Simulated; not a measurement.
in.yaml

```yaml
crystal:
  periodic: [false, false, false]
  atoms:
    - {symbol: Ge, position_ang: [0.000000, 0.000000, 0.117500]}
    - {symbol: Mg, position_ang: [0.000000, 0.000000, -2.377000]}
    - {symbol: H, position_ang: [0.000000, 0.000000, 2.259500]}
basis:
  gaussian: {orbitals: def2-SVP}
magnetization: {spin_polarized: false, initial_magnetization: 3}
hamiltonian: {pseudopotentials: {relativity: none}}
correlation: {method: ccsd, electrons: outside_noble_gas, diis_vectors: 1}
accuracy: high
```

```sh
$ dft run in.yaml --threads 1 --pin off --events-out ev --progress --plain --max-ram 2393MiB
```

Output:

```
932 factors; integrals over basis functions are off by at most 4.4e-9 eV
mean field evaluation 1: about -61908.3857 eV, gradient 5.7e0 eV
mean field evaluation 2: about -61908.4260 eV, gradient 5.7e0 eV
mean field evaluation 4: about -61909.0086 eV, gradient 1.7e0 eV
mean field evaluation 8: about -61909.2138 eV, gradient 6.3e-1 eV
mean field evaluation 16: about -61909.2293 eV, gradient 9.0e-7 eV
mean field evaluation 32: about -61904.9473 eV, gradient 8.7e0 eV
mean field evaluation 64: about -61907.3369 eV, gradient 5.7e-3 eV
mean field evaluation 96: about -61906.2810 eV, gradient 8.8e-3 eV
mean field -61909.22931204 eV, -2275.1222136347 hartree, gradient 2.2e-8 eV, S^2 3.750000; 2 other end points of the search recorded, 0 dependent functions left out
mean field evaluation 128: about -61909.4130 eV, gradient 3.4e-2 eV
mean field evaluation 160: about -61906.3999 eV, gradient 6.3e-3 eV
determinant -61909.22931204 eV, -2275.1222136347 hartree, with singles and doubles -61912.30619188 eV, -2275.2352868830 hartree
determinant -61907.33693463 eV, -2275.0526700477 hartree, with singles and doubles -61910.08691076 eV, -2275.1537298065 hartree
determinant -61906.28098305 eV, -2275.0138645428 hartree, with singles and doubles -61909.19685898 eV, -2275.1210210067 hartree
19 core orbitals not correlated: weight in the atoms' cores, before any rotation towards them, 1.000 or more for the frozen orbitals, at most 0.000 for the correlated occupied ones
reference -61909.22931204 eV, -2275.1222136347 hartree; 5, 2 occupied and 31, 34 virtual orbitals, 932 factors
second order -2.28426502 eV of doubles, -0.06424196 eV of singles
...
cycle  36  -3.07960528 eV  change   -2.6e-8 eV  update   8.5e-8
cycle  37  -3.07960532 eV  change   -4.0e-8 eV  update   5.8e-8
cycle  38  -3.07960536 eV  change   -3.6e-8 eV  update   3.3e-8
cycle  39  -3.07960538 eV  change   -1.8e-8 eV  update   1.6e-8
cycle  40  -3.07960538 eV  change   -4.1e-9 eV  update   7.1e-9
cycle  41  -3.07960538 eV  change  -7.8e-10 eV  update   3.9e-9
cycle  42  -3.07960538 eV  change   1.7e-10 eV  update   2.3e-9
cycle  43  -3.07960538 eV  change   2.1e-10 eV  update   1.4e-9
cycle  44  -3.07960538 eV  change   1.9e-10 eV  update  9.2e-10
cycle  45  -3.07960538 eV  change   1.5e-10 eV  update  6.0e-10
Total energy: -61912.30891742 eV, -2275.2353870449 hartree
```

Ran on 1 thread of Arm Neoverse V1, shared host: 6 s wall, 0.17 GiB peak host memory.
